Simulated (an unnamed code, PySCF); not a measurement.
Gas-phase reaction (SMILES): C=CC#N + 2 C (CH4) -> C#N (CHN) + C=C (C2H4) [ethene] + CC (C2H6) [ethane]; bond separation energy.

Structures are relaxed separately at B3LYP-D3(BJ)/def2-TZVP in the unnamed code. Valence correlation only, unless marked. Spin-orbit coupling is left out. Non-relativistic. Basis-set limits of correlation are two-point, X^-3; Hartree-Fock from the larger set. [CCSD(T)-MP2]/basis is that difference in the basis named. Unstable Hartree-Fock reference: C=CC#N. Thermal terms are rigid-rotor harmonic-oscillator values from B3LYP-D3(BJ) frequencies (PySCF) at 298.15 K and 1 atm. 1 Eh = 627.5095 kcal/mol.

| species | E, RI-MP2/CBS(cc-pVTZ,cc-pVQZ)+[CCSD(T)-MP2]/cc-pVTZ (unnamed code) (Eh) | E, PBE0-D4/def2-TZVPD (unnamed code + dftd4) (Eh) | H - E (Eh) | G - E (Eh) |
|---|---|---|---|---|
| C=CC#N | -170.61597 | -170.68809 | 0.05581 | 0.02486 |
| C#N (CHN) | -93.31963 | -93.34623 | 0.01984 | -0.00300 |
| C (CH4) | -40.46125 | -40.47492 | 0.04840 | 0.02728 |
| C=C (C2H4) | -78.47961 | -78.51403 | 0.05494 | 0.03009 |
| CC (C2H6) | -79.71807 | -79.75255 | 0.07887 | 0.05302 |

### Question
Work out ΔE and ΔH, ΔG, ΔS and the equilibrium constant at 298.15 K at the first level, then ΔH at the second.

### Answer

1. ΔE = [(-93.31963) + (-78.47961) + (-79.71807)] - [(-170.61597) + 2×(-40.46125)] = 0.02116 Eh = 13.3 kcal/mol at RI-MP2/CBS(cc-pVTZ,cc-pVQZ)+[CCSD(T)-MP2]/cc-pVTZ.
2. The terms H - E add up to 0.00104 Eh, so ΔH = (0.02116 + (0.00104))×627.5095 = 13.9 kcal/mol.
3. The terms G - E add up to 0.00069 Eh, so ΔG = 13.7 kcal/mol, and ΔS = (0.00104 - (0.00069))×627509.5/298.15 = 0.7 cal/(mol K).
4. log10 K = -ΔG/(RT ln 10) = -10.0, with RT ln 10 = 1.3642 kcal/mol.
5. At PBE0-D4/def2-TZVPD the same steps give ΔE = 15.8 and ΔH = 16.4 kcal/mol, a shift of +2.5 from the first level.
6. Tabulated enthalpies of formation (C=CC#N 43.2 kcal/mol, G2/97 table; C#N (CHN) 30.9 kcal/mol, ATcT 1.112; C (CH4) -17.8 kcal/mol, ATcT 1.112; C=C (C2H4) 12.6 kcal/mol, ATcT 1.112; CC (C2H6) -20.0 kcal/mol, ATcT 1.112) give ΔH = 15.9, so the two levels differ from the tables by -2.0 and +0.5 kcal/mol. These aren't safe as errors and don't rank the levels, since the old C=CC#N value is itself doubtful and probably too low. Besides, the tables hold anharmonic motion, scalar relativity, which both levels lack, and core correlation, which the frozen-core level lacks. G2/97 and CRC values are older and not checked against later work.
